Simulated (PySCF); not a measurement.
# HF/STO-3G run of HCl (hydrogen chloride)

What is the vertical ionisation energy of HCl (hydrogen chloride) at HF/STO-3G? Input form: a Python script.

The results are computed with PySCF 2.14.0.

4 further runs of the same task are left out: 4 set aside as unsound or not needed. Runs told in other sessions of the task aren't counted.

### Step 1. The molecule

The species is HCl (2 atoms), meant as a singlet with charge 0. As SMILES, `Cl`. The shape is that of a PBE0-D4/def2-TZVP optimisation.

Bond lengths: Cl1–H2 1.279 Å.

### Step 2. The energy at HF/STO-3G

input.py reads:

```python
from pyscf import gto, scf

mol = gto.M(
    atom=[
    ('Cl', (0.546000, -0.178500, 0.280800)),
    ('H', (-0.546000, 0.178500, -0.280800)),
],
    basis='sto-3g',
    charge=0,
    spin=0,
    max_memory=1860,
    verbose=4,
)

calc0 = scf.RHF(mol)
calc0.conv_tol = 1e-10
calc0.kernel()
if not calc0.converged:
    calc0 = calc0.newton().run(calc0.mo_coeff, calc0.mo_occ)

energy = calc0.e_tot
print('E = %.10f Eh' % energy)
```

On the command line:

```console
OMP_NUM_THREADS=1 python input.py
```

Log:

```text
PySCF version 2.14.0

[INPUT] num. atoms = 2
[INPUT] num. electrons = 18
[INPUT] charge = 0
[INPUT] spin (= nelec alpha-beta = 2S) = 0
[INPUT] symmetry False subgroup None
[INPUT] Mole.unit = angstrom
[INPUT] Symbol           X                Y                Z      unit          X                Y                Z       unit  Magmom
[INPUT]  1 Cl     0.546000000000  -0.178500000000   0.280800000000 AA    1.031790464013  -0.337316113235   0.530635095778 Bohr   0.0
[INPUT]  2 H     -0.546000000000   0.178500000000  -0.280800000000 AA   -1.031790464013   0.337316113235  -0.530635095778 Bohr   0.0

nuclear repulsion = 7.03477695309743
number of shells = 6
number of NR pGTOs = 30
number of NR cGTOs = 10
basis = sto-3g
ecp = {}

******** <class 'pyscf.scf.hf.RHF'> ********
method = RHF
initial guess = minao
damping factor = 0
level_shift factor = 0
DIIS = <class 'pyscf.scf.diis.CDIIS'>
diis_start_cycle = 1
diis_space = 8
diis_damp = 0
SCF conv_tol = 1e-10
SCF conv_tol_grad = None
SCF max_cycles = 50
direct_scf = True
direct_scf_tol = 1e-13
Set gradient conv threshold to 1e-05
Initial guess from minao.
init E= -454.687090106877
  HOMO = -0.459413833315059  LUMO = 0.301448956142441  gap/eV = 20.70413
cycle= 1 E= -455.112256969222  delta_E= -0.425  |g|= 0.201  |ddm|=  1.3
  HOMO = -0.38873545986248  LUMO = 0.378341172397367  gap/eV = 20.87322
cycle= 2 E= -455.13485193405  delta_E= -0.0226  |g|= 0.0196  |ddm|= 0.448
  HOMO = -0.422635051125445  LUMO = 0.401607727822519  gap/eV = 22.42879
cycle= 3 E= -455.135062172869  delta_E= -0.00021  |g|= 0.000391  |ddm|= 0.047
  HOMO = -0.422849808810395  LUMO = 0.401301731226966  gap/eV = 22.42631
cycle= 4 E= -455.135062187174  delta_E= -1.43e-08  |g|= 2.1e-05  |ddm|= 0.000269
  HOMO = -0.422850001654186  LUMO = 0.40133451730061  gap/eV = 22.42720
cycle= 5 E= -455.135062187409  delta_E= -2.35e-10  |g|= 2.7e-06  |ddm|= 6.11e-05
  HOMO = -0.422849501411278  LUMO = 0.401329998426645  gap/eV = 22.42707
cycle= 6 E= -455.135062187413  delta_E= -3.98e-12  |g|= 6.85e-08  |ddm|= 5.38e-06
  HOMO = -0.422849496779115  LUMO = 0.401330119240806  gap/eV = 22.42707
Extra cycle  E= -455.135062187413  delta_E= 3.41e-13  |g|= 5.97e-09  |ddm|= 1.42e-07
converged SCF energy = -455.135062187413
E = -455.1350621874 Eh
```

Wall time 0.64 s (1 thread of Arm Neoverse V1, shared host); peak memory 0.1 GiB.

### Step 3. The doublet cation

geometry.xyz reads:

```xyz
2

Cl     0.546000    -0.178500     0.280800
H     -0.546000     0.178500    -0.280800
```

run.py reads:

```python
from pyscf import gto, scf

mol = gto.Mole()
mol.atom = 'geometry.xyz'
mol.verbose = 3
mol.max_memory = 1860
mol.basis = 'sto-3g'
mol.spin = 1
mol.charge = 1
mol.build()

hf = scf.UHF(mol)
hf.conv_tol = 1e-10
hf.kernel()
if not hf.converged:
    hf = hf.newton().run(hf.mo_coeff, hf.mo_occ)

energy = hf.e_tot
print('E(%s) = %.9f' % ('HF', energy))
```

On the command line:

```console
OMP_NUM_THREADS=1 python run.py
```

Log:

```text
converged SCF energy = -454.726981779731  <S^2> = 0.75212205  2S+1 = 2.0021209
E(HF) = -454.726981780
```

Run time: 0.62 s. Hardware: 1 thread of Arm Neoverse V1, shared host; peak memory 0.099 GiB.

### Step 4. What came out

Level: HF/STO-3G.

| quantity | value |
| --- | --- |
| singlet HCl: total energy | -455.13506 Eh |
| singlet HCl: dipole moment | 1.74 D |
| singlet HCl: HOMO energy | -11.51 eV |
| singlet HCl: LUMO energy | 10.92 eV |
| singlet HCl: HOMO–LUMO gap | 22.43 eV |
| doublet cation: total energy | -454.72698 Eh |
| doublet cation: HOMO energy (highest over α and β) | -23.62 eV |
| doublet cation: LUMO energy (lowest over α and β) | -10.71 eV |
| doublet cation: ⟨S²⟩ | 0.752 |
| vertical ionisation energy (to the doublet cation) | 11.104 eV |

The vertical ionisation energy comes to 11.10 eV (1071 kJ/mol). The negative HOMO energy of the first species, 11.51 eV, lies 0.40 eV above that difference. In a minimal basis such a difference can be off by several eV, whatever the method.
